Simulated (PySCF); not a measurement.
Several orderings of computed values.

Each SMILES stands for a single optimised conformer of the isolated species, non-relativistic unless stated. Electronic properties by PySCF.

The conformers computed, where there is a choice (atom-mapped SMILES and torsion angles):
- `[CH3:1][O:2][C@H:3]([CH3:4])[C:5]#[P:6]`: C1–O2–C3–C4 -172°
- `[CH2:1]=[C:2]([CH3:3])[P@@H:4](=[O:5])[CH2:6][C:7]#[N:8]`: C1–C2–P4–O5 -15°, C2–P4–C6–C7 61°
- `[CH3:1][N:2]([CH3:3])[SiH2:4][CH2:5][C:6]#[N:7]`: C1–N2–Si4–C5 47°, N2–Si4–C5–C6 -75°
- `[CH2:1]=[CH:2][C@H:3]1[CH2:4][O:5][C+:6]([CH3:7])[O:8]1`: C1–C2–C3–C4 128°
- `[CH:1]#[C:2][SiH2:3][CH2:4][C:5](=[CH2:6])[C:7]#[N:8]`: C2–Si3–C4–C5 -60°, Si3–C4–C5–C6 98°
- `[CH3:1][CH2:2][C:3]1=[CH:4][P@@H:5]1=[O:6]`: C1–C2–C3–C4 -139°

The conformers of `O=[PH]1CC=CC1` aren't listed.

(1) Rank by dipole moment, highest first (B3LYP/def2-SVPD at GFN2-xTB geometries).
A. `CO[C@H](C)C#P`
B. `c1cc[nH]c1`
C. `C=C(C)[P@@H](=O)CC#N`
D. `C/C=C\C#N`
E. `CN(C)[SiH2]CC#N`
F. `C(/C=N/C)#C`

(2) Rank by static isotropic polarisability, lowest first (B3LYP/def2-SVPD at GFN2-xTB geometries).
A. `CN(C)[SiH2]CC#N`
B. `O=[PH]1CC=CC1`
C. `C#C[SiH2]CC(=C)C#N`
D. `C=C[C@H]1CO[C+](C)O1`
E. `C#C/C=N/C`

(3) By how much do the two ends of that ranking differ?

(4) Rank by lowest triplet excitation (Tamm–Dancoff), lowest first (TDA B3LYP/def2-SVPD at GFN2-xTB geometries).
A. `C/N=C/C#C`
B. `CN(C)[SiH2]CC#N`
C. `CO[C@H](C)C#P`
D. `O1[C+](C)OC[C@@H]1C=C`

(5) By how much do the two ends of that ranking differ?

(6) Rank by HOMO–LUMO gap, lowest first (B3LYP/def2-SVPD at GFN2-xTB geometries).
A. `C=C(C)[P@@H](=O)CC#N`
B. `CCC1=C[P@@H]1=O`
C. `C=C[C@H]1CO[C+](C)O1`
D. `C#C/C=N/C`

(7) Give the two extremes of that set in kcal/mol.

(8) Rank by smallest rotational constant, highest first (GFN2-xTB).
A. `CCC1=C[P@@H]1=O`
B. `C#C/C=N/C`
C. `C=C[C@H]1CO[C+](C)O1`
D. `c1cc[nH]c1`
E. `CN(C)[SiH2]CC#N`
F. `C=CCl`

(9) By how much do the two ends of that ranking differ?

(10) Rank by electronic spatial extent ⟨r²⟩ about the centre of nuclear charge, lowest first (B3LYP/def2-SVPD at GFN2-xTB geometries).
A. `C(=C/C#N)/C`
B. `[C@H]1(C=C)CO[C+](C)O1`
C. `CO[C@H](C)C#P`
D. `C#C[SiH2]CC(=C)C#N`

(11) By how much do the two ends of that ranking differ?

Results:

(1) D (4.27 D), E (3.90 D), B (1.88 D), C (1.73 D), F (1.36 D), A (1.04 D).

(2) E (59.7 au), B (68.9 au), D (72.8 au), A (86.2 au), C (98.3 au).

(3) By 38.6 au, between `C#C[SiH2]CC(=C)C#N` and `C#C/C=N/C`.

(4) C (3.36 eV), A (3.62 eV), D (4.27 eV), B (5.36 eV).

(5) By 2.00 eV, between `CN(C)[SiH2]CC#N` and `CO[C@H](C)C#P`.

(6) C (5.38 eV), D (5.79 eV), B (6.13 eV), A (6.81 eV).

(7) `C=C[C@H]1CO[C+](C)O1`: 124 kcal/mol; `C=C(C)[P@@H](=O)CC#N`: 157 kcal/mol.

(8) F (5.516 GHz), D (4.625 GHz), B (2.326 GHz), A (1.540 GHz), C (1.149 GHz), E (1.086 GHz).

(9) By 4.430 GHz, between `C=CCl` and `CN(C)[SiH2]CC#N`.

(10) A (442 bohr²), C (848 bohr²), B (1040 bohr²), D (1279 bohr²).

(11) By 837 bohr², between `C#C[SiH2]CC(=C)C#N` and `C/C=C\C#N`.

Timing: 11 timed runs behind this (inputs of 6 to 17 atoms) took 3.3 to 57 s of wall time each (median 49 s), on one thread of Arm Neoverse V1 or Arm Neoverse V2 (where recorded). Some hosts were shared with other jobs, which can slow a run.
